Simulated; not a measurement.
System: 1T (CdI2-type) ZrS₂. Method: PBE-D3(BJ) (plane waves, PAW).

Settings: plane-wave cutoff 520 eV, 12×12×6 k mesh (along the axes of the cell as run), scalar-relativistic PAW data made under PBE.

Computed at the level's own relaxed cell.

Question: Give the computed Voigt–Reuss–Hill shear modulus (Hill average), Poisson ratio, elastic constant C66, Voigt–Reuss–Hill bulk modulus, Young modulus, elastic constant C11, elastic constant C12, elastic constant C13, elastic constant C33 and elastic constant C44.

Answer: 
- Voigt–Reuss–Hill shear modulus (Hill average) = 27.7 GPa
- Poisson ratio = 0.214
- elastic constant C66 = 55.2 GPa
- Voigt–Reuss–Hill bulk modulus = 39.3 GPa
- Young modulus = 67.4 GPa
- elastic constant C11 = 137 GPa
- elastic constant C12 = 26.5 GPa
- elastic constant C13 = 8.83 GPa
- elastic constant C33 = 45.6 GPa
- elastic constant C44 = 12.5 GPa

Note: the dispersion coefficients are held fixed in the derivatives.

Elastic constants are with the ions relaxed.

The computed numbers hold no vibrational or temperature effects.

Cost on a shared machine: about 14 core-minutes (a rough figure).
